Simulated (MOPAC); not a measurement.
**C3H8S2 (1,3-propanedithiol): PM3**

Aim: the vertical ionisation energy of C3H8S2 (1,3-propanedithiol) at PM3, from 2 runs. 

The calculation is run with MOPAC 23.2.5.

5 further runs of the same task are left out: 1 that didn't finish, 4 set aside as unsound or not needed.

### Step 1. The structure to begin with

C3H8S2 has 13 atoms, charge 0, and is taken as a singlet. SMILES: `SCCCS`. Geometry: optimised at PM3. This is one conformer, not always the lowest.

Bond lengths: S1–C2 1.820 Å, C2–C3 1.518 Å, C3–C4 1.518 Å, C4–S5 1.815 Å, S1–H6 1.308 Å, C2–H7 1.108 Å, C2–H8 1.105 Å, C3–H9 1.109 Å, C3–H10 1.110 Å, C4–H11 1.108 Å, C4–H12 1.108 Å, S5–H13 1.308 Å. Some angles: S1–C2–C3 115.9°, C2–C3–C4 112.1°, C3–C4–S5 114.3°, S1–C2–H7 104.7°, S1–C2–H8 110.0°, C3–C2–H7 110.5°, C3–C2–H8 109.3°, C2–S1–H6 100.1°, C2–C3–H9 110.0°, C2–C3–H10 109.1°.

### Step 2. Vibrational wavenumbers at PM3

Contents of mol.mop:

```
PM3 THERMO(298,398,100) FORCE AUX(PRECISION=9) THREADS=1
C3H8S2 charge 0

S     -2.258081 +1    -0.356148 +1     0.833183 +1
C     -0.511504 +1    -0.812977 +1     1.064160 +1
C      0.502349 +1     0.067702 +1     0.356400 +1
C      0.460116 +1    -0.109533 +1    -1.150236 +1
S      1.653948 +1     0.914896 +1    -2.055942 +1
H     -2.254113 +1     0.840700 +1     1.360404 +1
H     -0.442090 +1    -1.855906 +1     0.696750 +1
H     -0.271128 +1    -0.852565 +1     2.142384 +1
H      0.331746 +1     1.131444 +1     0.621567 +1
H      1.517737 +1    -0.173017 +1     0.733378 +1
H     -0.571585 +1     0.058374 +1    -1.516560 +1
H      0.713650 +1    -1.152936 +1    -1.423120 +1
H      1.183687 +1     2.105811 +1    -1.790679 +1
```

Run with:

```sh
$ mopac mol.mop
```

mol.out:

```text
MOPAC v23.2.5
PM3 CALCULATION RESULTS
[...]
           Empirical Formula: C3 H8 S2  =    13 atoms
      MOLECULAR POINT GROUP   :   C1
[...]
 DIPOLE           X         Y         Z       TOTAL
 POINT-CHG.     0.494    -0.671    -0.274     0.877
 HYBRID        -0.346     0.247     2.243     2.283
 SUM            0.149    -0.424     1.969     2.020
          GRADIENT NORM =   0.05138
[...]
          ZERO POINT ENERGY      60.198 KCAL/MOL
[...]
 FREQUENCY            54.17         C  3 -- C  4         +22.6% (999.0%)      0.0%
[...]
 FREQUENCY            85.00         C  3 -- C  4         +20.4% (658.9%)      0.0%
[...]
 FREQUENCY          2977.95         C  2 -- H  7         +56.7% ( 78.1%)     97.5%
[...]
 FREQUENCY          3023.48         C  3 -- H 10         +51.4% ( 70.6%)     98.0%
[...]
 FREQUENCY          3043.19         C  4 -- H 12         +54.2% ( 72.4%)     98.1%
[...]
 FREQUENCY          3053.63         C  2 -- H  8         +59.0% ( 75.6%)     98.6%
[...]
   TEMP. (K)   PARTITION FUNCTION   H.O.F.    ENTHALPY  HEAT CAPACITY ENTROPY
                                   KCAL/MOL   CAL/MOLE    CAL/K/MOL  CAL/K/MOL
 298.00  VIB.     0.1136D+03                  2992.4755    19.2284    19.4470
         ROT.     0.2768D+06                   888.2803     2.9808    27.8828
         INT.     0.3145D+08                  3880.7558    22.2092    47.3298
         TRA.     0.1088D+28                  1480.4672     4.9680    39.9511
         TOT.                       -5.843    5361.2230    27.1772    87.2809
 298.00  VIB.     0.1136D+03                  2992.4755    19.2284    19.4470
         ROT.     0.2768D+06                   888.2803     2.9808    27.8828
[...]
           FORCE CONSTANT IN CARTESIAN COORDINATES (Millidynes/A)
    ATOM   CHEMICAL       X               Y               Z
   NUMBER   SYMBOL  FORCE CONSTANT  FORCE CONSTANT  FORCE CONSTANT
      1       S        3.657635        0.796405        1.845200
      2       C        5.574495        7.642920        7.976592
      3       C        8.170015        7.997611        8.137125
      4       C        7.528090        6.055222        7.687662
      5       S        1.778032        3.205887        1.333467
      6       H        0.554009        0.378519        1.260346
      7       H        0.934822        1.759962        3.673581
      8       H        1.191965        1.846139        3.397593
      9       H        1.293750        2.004159        3.031712
     10       H        4.751830        0.766526        0.824098
[...]
 * JOB ENDED NORMALLY *
[...]
```

It took 0.12 s on 1 thread of Intel Xeon 6975P-C (Granite Rapids), shared host.

### Step 3. The doublet cation: the energy at PM3

Edit mol.mop of step 2 so:

```diff
@@ -1,3 +1,3 @@
-PM3 THERMO(298,398,100) FORCE AUX(PRECISION=9) THREADS=1
-C3H8S2 charge 0
+PM3 DOUBLET 1SCF DISP CHARGE=1 AUX(PRECISION=6) THREADS=1
+
```

Run with:

```sh
$ mopac mol.mop
```

mol.out, shortened:

```text
MOPAC v23.2.5
PM3 CALCULATION RESULTS
[...]
           Empirical Formula: C3 H8 S2  =    13 atoms
      MOLECULAR POINT GROUP   :   C1
[...]
     SCF FIELD WAS ACHIEVED
[...]
                              SUM =        203.09919 KCAL/MOL = FINAL HEAT OF FORMATION
          TOTAL ENERGY            =       -842.44166 EV
          ELECTRONIC ENERGY       =      -3144.48545 EV
          CORE-CORE REPULSION     =       2302.04379 EV
          COSMO AREA              =        145.42 SQUARE ANGSTROMS
          COSMO VOLUME            =        138.34 CUBIC ANGSTROMS
          IONIZATION POTENTIAL    =         12.652963 EV
          ALPHA SOMO LUMO (EV)    =        -12.769 -6.521
          BETA  SOMO LUMO (EV)    =        -12.653 -8.757
          NO. OF ALPHA ELECTRONS  =         16
          NO. OF BETA  ELECTRONS  =         15
          MOLECULAR WEIGHT        =        108.2162         POINT GROUP:  C1
[...]
                             CARTESIAN COORDINATES
   1    S       -2.258081000    -0.356148000     0.833183000
[...]
              NET ATOMIC CHARGES AND DIPOLE CONTRIBUTIONS
  ATOM NO.   TYPE          CHARGE      No. of ELECS.   s-Pop       p-Pop
    1          S           0.054830        5.9452     1.89467     4.05050
    2          C          -0.200372        4.2004     1.17430     3.02608
    3          C          -0.085750        4.0857     1.16438     2.92137
    4          C          -0.259010        4.2590     1.19472     3.06429
    5          S           0.796958        5.2030     1.86001     3.34303
    6          H           0.002173        0.9978     0.99783
    7          H           0.113249        0.8868     0.88675
    8          H           0.112533        0.8875     0.88747
    9          H           0.067204        0.9328     0.93280
   10          H           0.081680        0.9183     0.91832
   11          H           0.156275        0.8437     0.84372
   12          H           0.143857        0.8561     0.85614
[...]
 DIPOLE           X         Y         Z       TOTAL
 POINT-CHG.     6.509     2.204    -6.055     9.158
 HYBRID        -0.075     1.778     1.448     2.295
 SUM            6.434     3.982    -4.606     8.858
[...]
                    (S**2)  =    0.774881
[...]
 * JOB ENDED NORMALLY *
[...]
```

Wall time 0.04 s (1 thread of Intel Xeon 6975P-C (Granite Rapids), shared host).

### Step 4. Outcome

At PM3:

| quantity | value |
| --- | --- |
| run 2, PM3: heat of formation | -5.8 kcal/mol |
| run 2, PM3: lowest harmonic wavenumber | 54 cm⁻¹ |
| run 2, PM3: highest harmonic wavenumber | 3054 cm⁻¹ |
| run 2, PM3: zero-point energy | 251.9 kJ/mol |
| doublet cation: total energy | -30.95916 Eh |
| doublet cation: HOMO energy (over α and β) | -12.65 eV |
| doublet cation: LUMO energy (over α and β) | -8.76 eV |
| doublet cation: heat of formation | 203.1 kcal/mol |
| doublet cation: ⟨S²⟩ | 0.775 |
| vertical ionisation energy (to the doublet cation) | 9.061 eV |

**Reading.** The vertical ionisation energy comes to 9.06 eV (209 kcal/mol). All 33 modes (run 2, PM3) are real, so the shape is a minimum at this level.
